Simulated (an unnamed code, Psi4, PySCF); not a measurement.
Molecule: C3H5, net charge 0, doublet state. SMILES: C(=[CH])C
Geometry from a B3LYP-D3(BJ)/def2-TZVP (unnamed code) optimisation:
```
C
C 1 1.3043
H 2 1.0780 1 138.15
H 1 1.0957 2 118.15 3 0.00
C 1 1.5031 4 115.65 2 -180.00
H 5 1.0889 1 111.21 4 -180.00
H 5 1.0931 6 108.64 1 121.90
H 5 1.0931 6 108.64 7 116.19
```
Charge 0, spin multiplicity 2.

Wanted: enthalpy of formation at 298 K, in kcal/mol. Conventions: no spin-orbit coupling; no dispersion term unless named; UHF or UKS for open shells; 6-31G* and kin with 6d, 5d where marked; non-relativistic. Ab initio and DFT rows: single points at B3LYP-D3(BJ) geometries (unnamed code), with unscaled harmonic terms from B3LYP/6-31G* at its own minima, enthalpies of formation by atomisation with measured atoms.

| species | coefficient | E at wB97X-D/6-31G* (Psi4), Eh | E at M06-2X/def2-TZVPD (PySCF), Eh | H(298 K) - E, kcal/mol |
|---|---|---|---|---|
| [CH]=CC | +1 | -117.17458 | -117.19986 | 44.62 |
| C atom | -3 | -37.83024 | -37.84258 | - |
| H atom | -5 | -0.50061 | -0.49815 | - |

The atoms take no thermal term, since their enthalpies of formation at 0 K are used: the result is the sum of coefficient times E, plus the molecule's thermal term, plus number times (enthalpy of formation minus H(298) - H(0)) over the atoms. Measured values of the atoms (G2/97 table in ASE), kcal/mol:

| atom | number | enthalpy of formation of the gas at 0 K | H(298) - H(0) of the element's standard state |
|---|---|---|---|
| C | 3 | 169.98 | 0.25 |
| H | 5 | 51.63 | 1.01 |

 1 Eh = 627.5095 kcal/mol.

Question: Compute it at each level from the table.

Answer: 
- wB97X-D/6-31G*: the sum of coefficient times E is -1.18081 Eh, or -740.97 kcal/mol; the thermal terms add 44.62; the atoms' measured terms add 762.29. Result: 65.9 kcal/mol.
- M06-2X/def2-TZVPD: the sum of coefficient times E is -1.18137 Eh, or -741.32 kcal/mol; the thermal terms add 44.62; the atoms' measured terms add 762.29. Result: 65.6 kcal/mol.
